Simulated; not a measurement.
The gradient vanishes at this geometry of [water]+.

```xyz
3

O      0.0097     0.4053     0.0202
H     -0.8260    -0.1834    -0.0012
H      0.8163    -0.2220    -0.0190
```
Charge +1, spin multiplicity 2.

Question: Is this stationary point a minimum or a saddle point for PBE/cc-pVDZ, unrestricted as run? Give the evidence from the Hessian.

Answer: Minimum. Modes (cm⁻¹): 1409, 3191, 3252. No other multiplicity that converged ends lower. At this point <S²> = 0.75.
